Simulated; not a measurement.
Results of r²SCAN (PAW) for rock-salt TiN.

Run with plane-wave cutoff 600 eV, 16×16×16 k mesh, Fermi–Dirac smearing 0.1 eV, finite displacements, force constants from a 4×4×4 q mesh, no spin polarisation, scalar-relativistic PAW data made under PBE.

Computed at the level's own relaxed cell.

```cif
data_NTi
_chemical_formula_sum 'Ti1 N1'
_space_group_name_H-M_alt 'P 1'
_space_group_IT_number 1
_cell_length_a 2.99289
_cell_length_b 2.99289
_cell_length_c 2.99289
_cell_angle_alpha 60.000
_cell_angle_beta 60.000
_cell_angle_gamma 60.000
loop_
_space_group_symop_operation_xyz
  'x, y, z'
loop_
_atom_site_label
_atom_site_type_symbol
_atom_site_fract_x
_atom_site_fract_y
_atom_site_fract_z
_atom_site_occupancy
Ti1 Ti 0.00000 0.00000 0.00000 1
N1 N 0.50000 0.50000 0.50000 1
```

Harmonic phonon frequencies (cm⁻¹; i marks an imaginary mode):

```csv
q point,frequencies
Γ,0 0 0 521 521 521
```
